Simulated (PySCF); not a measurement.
# Where the electron goes

Compound: oxalyl fluoride, C2F2O2.
Structure used (GFN2-xTB), in Å, numbered top down from 1:
```
atom  x, y, z in Å
O1    -1.1493   -1.0800   -0.7739
C2    -0.7302   -0.1656   -0.1661
F3    -1.5314    0.7743    0.3565
C4     0.7309    0.1655    0.1600
O5     1.1503    1.0797    0.7679
F6     1.5328   -0.7720   -0.3660
```

Computed, not measured: TDDFT CAM-B3LYP/def2-SVPD, vertical, gas phase, core orbitals frozen in the response in PySCF 2.14.0, density-fitted response routines.

Kohn–Sham orbitals with the atoms that hold most of them (Löwdin shares over 4%, at most four atoms; ? is withheld):

| orbital | ε (eV) | atoms |
| --- | --- | --- |
| LUMO+2 | 1.77 | F6 19%, F3 19%, O5 18%, O1 18% |
| LUMO+1 | 0.94 | C2 33%, C4 33%, O1 10%, O5 10% |
| LUMO | ? | ? |
| HOMO | -11.52 | O5 36%, O1 36%, C4 8%, C2 8% |
| HOMO-1 | -13.12 | ? |
| HOMO-2 | -13.69 | O5 29%, O1 28%, F6 11%, F3 11% |
| HOMO-3 | -13.92 | F3 24%, F6 23%, O1 19%, O5 19% |

**Question.** Give the leading atoms of the LUMO.

**Answer.** C2 (bonded to C, F and O) 23%; C4 (bonded to C, F and O) 23%; O1 (bonded to C) 21%; O5 (bonded to C) 21%. By element: carbon 46%, oxygen 42%.

**Question.** Give the leading atoms of the HOMO-1.

**Answer.** O1 (bonded to C) 37%; O5 (bonded to C) 37%; C2 (bonded to C, F and O) 7%; C4 (bonded to C, F and O) 7%. By element: oxygen 74%, carbon 15%.

**Question.** What is the LUMO energy, and the HOMO–LUMO gap?

**Answer.** ε(LUMO) = -2.41 eV; the gap is 9.11 eV (0.3348 hartree).

**Question.** The HOMO–LUMO gap is 9.11 eV. Where does the response calculation put the lowest singlet, and from which orbitals?

**Answer.** S1 is at 4.47 eV (f = 0.0002), 4.63 eV below the gap, made of HOMO→LUMO (97%). 

**Question.** One configuration dominates each of S1, S2, S4 and S8. Which, and how do the shares of the two leading atoms of either orbital change from the occupied to the empty one?

**Answer.** 
- S1 (4.47 eV, f 0.0002), HOMO→LUMO (97%): O5 36% → 21%, O1 36% → 21%, C2 8% → 23%, C4 8% → 23%
- S2 (5.84 eV, f 0.0000), HOMO-1→LUMO (90%): O1 37% → 21%, O5 37% → 21%, C2 7% → 23%, C4 7% → 23%
- S4 (8.05 eV, f 0.204), HOMO-2→LUMO (92%): O5 29% → 21%, O1 28% → 21%, C2 at most 11% → 23%, C4 at most 11% → 23%
- S8 (9.23 eV, f 0.0000), HOMO→LUMO+1 (94%): O5 36% → 10%, O1 36% → 10%, C2 8% → 33%, C4 8% → 33%

One conformer stands for the species.

The TDDFT CAM-B3LYP/def2-SVPD run behind this (6 atoms in its input) needed 10 s of wall time on one thread (processor not recorded).
